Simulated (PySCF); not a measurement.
Donors bound to Al(Cl)3. Isolated molecules, 0 K electronic values unless said otherwise. One relaxed conformer stands for each flexible species; it need not be the lowest. Strings in code marks are SMILES.

The LUMO from two functionals at the same geometries (PBE0-D3(BJ)/def2-SVP), both in PySCF: PBE-D3(BJ)/def2-TZVP and TPSSh-D3(BJ)/def2-TZVP. 

| species | PBE-D3(BJ)/def2-TZVP (eV) |
|---|---|
| free Lewis acid (`[Al]([Cl])([Cl])[Cl]`) | -2.19 |
| adduct with H2O ([Al(Cl)3(H2O)]) | -1.71 |
| adduct with O(CH3)2 ([Al(Cl)3(O(CH3)2)]) | -0.74 |
| adduct with pyridine ([Al(Cl)3(pyridine)]) | -3.47 |
| free base pyridine (`c1ccncc1`) | -1.78 |
| adduct with CH3CN | -2.55 |
| adduct with CH3OH ([Al(Cl)3(CH3OH)]) | -1.33 |

Question: What does TPSSh-D3(BJ)/def2-TZVP give for each?

Answer: 
- free Lewis acid (`[Al]([Cl])([Cl])[Cl]`): -1.64
- adduct with H2O ([Al(Cl)3(H2O)]): -1.12
- adduct with O(CH3)2 ([Al(Cl)3(O(CH3)2)]): -0.08
- adduct with pyridine ([Al(Cl)3(pyridine)]): -2.99
- free base pyridine (`c1ccncc1`): -1.24
- adduct with CH3CN: -2.01
- adduct with CH3OH ([Al(Cl)3(CH3OH)]): -0.72
Over these rows, drawn at random from the members with no instability flagged (it was tested for open shells, ions and some series alone), PBE minus TPSSh-D3(BJ): mean -0.56 eV, from -0.65 eV to -0.48 eV.
